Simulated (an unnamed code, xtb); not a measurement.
## Ranking isomers of C4H8S

11 gas-phase structures of C4H8S, from a drawn sample of its isomers (lower ones may exist). Each was relaxed with GFN2-xTB; where two conformers were screened, the lower at r2SCAN-D4/def2-SVP is listed:

A. `CC1CSC1`, a singlet
B. `C[C@@H]1S[C@H]1C`, a singlet
C. `C1CCSC1`, a singlet
D. `C/C=C\SC`, a singlet
E. `SC1CCC1`, a singlet
F. `C[C@@H]1CCS1`, a singlet
G. `CC1(C)CS1`, a singlet
H. `SCC1CC1`, a singlet
I. `C[C@@H]1S[C@@H]1C`, a singlet
J. `CCCC=S`, a singlet
K. `CC[C@@H]1CS1`, a singlet

Q: Make a reasoned guess at their ranking by r2SCAN-D4/def2-SVP single-point energy.

A: Calculated order at r2SCAN-D4/def2-SVP: C (0.0), B (9.2), G (9.4), I (10.4), K (12.7), F (15.8), J (16.6), A (17.1), D (18.5), E (21.5), H (22.2) kcal/mol. Less than 1 kcal/mol parts B and G; G and I; F and J; J and A; E and H, so the order within those pairs means little.

Energies above the lowest of each column, in kcal/mol; the last columns are at PBE0-D3(BJ)/def2-SVP geometries and were run for some of them only (a dash: not run or not comparable):

```
structure  GFN2-xTB  HF/STO-3G  r2SCAN-D4/def2-SVP  PBE0-D3(BJ)/def2-SVP  CCSD(T)/def2-SVP + ΔMP2/def2-TZVPP
        C       0.0        0.0                 0.0                   0.0                                 0.0
        B      11.1       33.2                 9.2                  10.3                                10.4
        G      10.8       33.6                 9.4                  10.7                                10.1
        I      12.1       34.3                10.4                  11.3                                11.6
        K      14.2       34.8                12.7                  13.5                                   –
        F      11.8       19.3                15.8                  14.9                                   –
        J      22.3       48.5                16.6                     –                                   –
        A      12.0       18.9                17.1                     –                                   –
        D      26.0       42.6                18.5                     –                                   –
        E      13.9       29.0                21.5                     –                                   –
        H      21.4       46.6                22.2                     –                                   –
```

Every level run on C puts it lowest or level with the lowest. CCSD(T)/def2-SVP + ΔMP2/def2-TZVPP orders those it was run on as C (0.0), G (10.1), B (10.4), I (11.6) kcal/mol. Less than 1 kcal/mol parts G and B, so the order within that pair means little. Flexible structures stand in one conformer each, not always the lowest. Frequencies (GFN2-xTB) were run for B, C, G, I alone. ΔMP2 is the change of the MP2 energy from the smaller to the larger basis.

Over these structures GFN2-xTB departs from r2SCAN-D4/def2-SVP by 3.4 kcal/mol on average once a common shift is removed. The r2SCAN-D4/def2-SVP energy: about 1.9 s on a shared host (unnamed code).

Hardware for the timed runs behind this: 2 threads of Intel Xeon at 2.7 GHz. The machines were shared, and the unnamed code was a development build.
